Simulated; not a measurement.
Input file:

```yaml
crystal:
  periodic: [false, false, false]
  atoms:
    - {symbol: N, position_ang: [0.000000, 0.000000, 0.598418]}
    - {symbol: O, position_ang: [0.000000, 0.000000, -0.663532]}
    - {symbol: H, position_ang: [0.000000, 0.876220, 1.108323]}
    - {symbol: H, position_ang: [0.000000, -0.876220, 1.108323]}
basis:
  gaussian: {orbitals: cc-pVDZ}
magnetization: {spin_polarized: false, initial_magnetization: 1}
correlation: {active_space: {window: {electrons: 1, orbitals: 2}, states: [{multiplicity: 2, weights: [1, 0.5, 1]}], root: 0}}
```

```sh
$ dft run in.yaml --threads 1 --pin off --events-out ev --progress --plain --max-ram 2393MiB
```

Output:

```
678 factors; integrals over basis functions are off by at most 1.5e-7 eV
mean field evaluation 1: about -3546.5611 eV, gradient 2.5e1 eV
mean field evaluation 2: about -3546.6344 eV, gradient 2.5e1 eV
mean field evaluation 4: about -3548.1566 eV, gradient 2.2e0 eV
mean field evaluation 8: about -3548.2875 eV, gradient 1.0e0 eV
mean field -3548.30035414 eV, -130.3976328903 hartree, gradient 5.1e-6 eV, S^2 0.750000; 0 other end points of the search recorded, 0 dependent functions left out
reference -3548.30035414 eV, -130.3976328903 hartree; 9, 8 occupied and 29, 30 virtual orbitals, 678 factors
Error: 3 states are sought, and the space of determinants holds 2 states of this symmetry and spin
```

The run gave no result to rely on (stopped by an error).

Ran on 1 thread of Intel Xeon Platinum 8259CL, shared host: 0.4 s wall, 0.15 GiB peak host memory.
